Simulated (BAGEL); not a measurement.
# AlCl (aluminium monochloride) at HF/aug-cc-pVDZ (density fitting with cc-pvdz-jkfit)

Aim: the energy change on altering one bond length of AlCl (aluminium monochloride) at HF/aug-cc-pVDZ (density fitting with cc-pvdz-jkfit), from 2 runs. 

The results are computed with BAGEL 1.2.2.

7 further runs of the same task are left out: 2 that didn't finish, 5 set aside as unsound or not needed.

**1. The molecule**

AlCl has 2 atoms, charge 0, and is taken as a singlet. As SMILES, `[Al][Cl]`. The bond length is the measured one.

Bond lengths: Al1–Cl2 2.130 Å.

**2. A single-point energy at HF/aug-cc-pVDZ (density fitting with cc-pvdz-jkfit)**

job.json

```json
{ "bagel" : [

{
  "title" : "molecule",
  "basis" : "aug-cc-pvdz.json",
  "df_basis" : "cc-pvdz-jkfit",
  "angstrom" : true,
  "geometry" : [
    { "atom" : "Al", "xyz" : [       0.000000,       0.000000,       0.000000 ] },
    { "atom" : "Cl", "xyz" : [       0.000000,       0.000000,       2.130113 ] }
  ]
},

{
  "title" : "hf"
},

{
  "title" : "print",
  "file" : "orbitals.molden",
  "orbitals" : true
}

]}
```

The basis set aug-cc-pVDZ is read from a file made from the Basis Set Exchange's data (not shown).

Launch:

```bash
$ BAGEL_NUM_THREADS=1 BAGEL job.json > job.out
```

Log:

```text
* using 1 threads per process

  ===============================================================
  ===============================================================

  *** Geometry ***

  { "atom" : "Al", "xyz" : [      0.000000,      0.000000,      0.000000 ] },
  { "atom" : "Cl", "xyz" : [      0.000000,      0.000000,      4.025330 ] },

  Number of auxiliary basis functions:      224

  Since a DF basis is specified, we compute 2- and 3-index integrals:
    o Being stored without compression. Storage requirement is 0.005 GB

  Number of basis functions:       54
  Number of electrons      :       30

    * METHOD: MOLECULE                             0.06

  *** RHF ***

  === Nuclear Repulsion ===
    54.9023284483

      * DIIS with orbital gradients will be used.

  === RHF iteration (aug-cc-pvdz.json) ===
      0       -701.37226282          0.01347725           0.01
      1       -701.46875889          0.00690620           0.01
      2       -701.48713988          0.00134106           0.01
      3       -701.48827271          0.00035297           0.01
      4       -701.48834588          0.00009028           0.01
      5       -701.48835204          0.00002301           0.01
      6       -701.48835232          0.00000343           0.01
      7       -701.48835232          0.00000099           0.01
      8       -701.48835232          0.00000016           0.01
      9       -701.48835232          0.00000003           0.01
     10       -701.48835232          0.00000001           0.01
    * SCF iteration converged.

    * Permanent dipole moment:
           (    0.000000,     0.000000,     0.591706) a.u.

    * METHOD: HF                                   0.20

    * METHOD: PRINT                                0.01

  ===============================================================
```

Run time: 0.78 s. Hardware: 1 thread of Intel Xeon Platinum 8559C (Emerald Rapids), shared host; peak memory 0.081 GiB.

**3. The distorted shape**

calc.json

```json
{ "bagel": [

{
  "title": "molecule",
  "basis": "aug-cc-pvdz.json",
  "df_basis": "cc-pvdz-jkfit",
  "angstrom": true,
  "geometry": [
    { "atom": "Al", "xyz": [   -0.015338,    0.049928,   -0.012424 ] },
    { "atom": "Cl", "xyz": [    0.026027,   -0.008705,    2.141836 ] }
  ]
},
{ "title": "hf" },
{ "title": "print", "file": "orbitals.molden", "orbitals": true }

]}
```

The basis set aug-cc-pVDZ is read from a file made from the Basis Set Exchange's data (not shown).

Launch:

```bash
$ BAGEL_NUM_THREADS=1 BAGEL calc.json > calc.out
```

Log:

```text
* using 1 threads per process

  ===============================================================
  ===============================================================

  *** Geometry ***

  { "atom" : "Al", "xyz" : [     -0.028985,      0.094350,     -0.023478 ] },
  { "atom" : "Cl", "xyz" : [      0.049184,     -0.016450,      4.047483 ] },

  Number of auxiliary basis functions:      224

  Since a DF basis is specified, we compute 2- and 3-index integrals:
    o Being stored without compression. Storage requirement is 0.005 GB

  Number of basis functions:       54
  Number of electrons      :       30

    * METHOD: MOLECULE                             0.05

  *** RHF ***

  === Nuclear Repulsion ===
    54.2568408441

      * DIIS with orbital gradients will be used.

  === RHF iteration (aug-cc-pvdz.json) ===
      0       -701.37181213          0.01354425           0.01
      1       -701.46884992          0.00701044           0.01
      2       -701.48778811          0.00135265           0.01
      3       -701.48894043          0.00036022           0.01
      4       -701.48901788          0.00009381           0.01
      5       -701.48902451          0.00002404           0.01
      6       -701.48902481          0.00000352           0.01
      7       -701.48902482          0.00000102           0.01
      8       -701.48902482          0.00000017           0.01
      9       -701.48902482          0.00000003           0.01
     10       -701.48902482          0.00000001           0.01
    * SCF iteration converged.

    * Permanent dipole moment:
           (    0.012798,    -0.018141,     0.666524) a.u.

    * METHOD: HF                                   0.21

    * METHOD: PRINT                                0.01

  ===============================================================
```

Run time: 0.7 s. Hardware: 1 thread of Intel Xeon Platinum 8559C (Emerald Rapids), shared host; peak memory 0.081 GiB.

**4. Outcome**

At HF/aug-cc-pVDZ (density fitting with cc-pvdz-jkfit):

| quantity | value |
| --- | --- |
| first shape: total energy | -701.48835 Eh |
| first shape: dipole moment | 1.50 D |
| first shape: HOMO energy | -9.01 eV |
| first shape: LUMO energy | 0.48 eV |
| first shape: HOMO–LUMO gap | 9.49 eV |
| distorted shape: total energy | -701.48902 Eh |
| distorted shape: dipole moment | 1.70 D |
| distorted shape: HOMO energy | -9.07 eV |
| distorted shape: LUMO energy | 0.46 eV |
| distorted shape: HOMO–LUMO gap | 9.53 eV |
| energy change with the Al1–Cl2 bond stretched from 2.130 to 2.155 Å | -0.018 eV |

**Reading.** With the Al1–Cl2 bond stretched from 2.130 to 2.155 Å the energy falls by 0.02 eV (1.8 kJ/mol). The first shape isn't relaxed at this level, so the change isn't measured from a minimum.
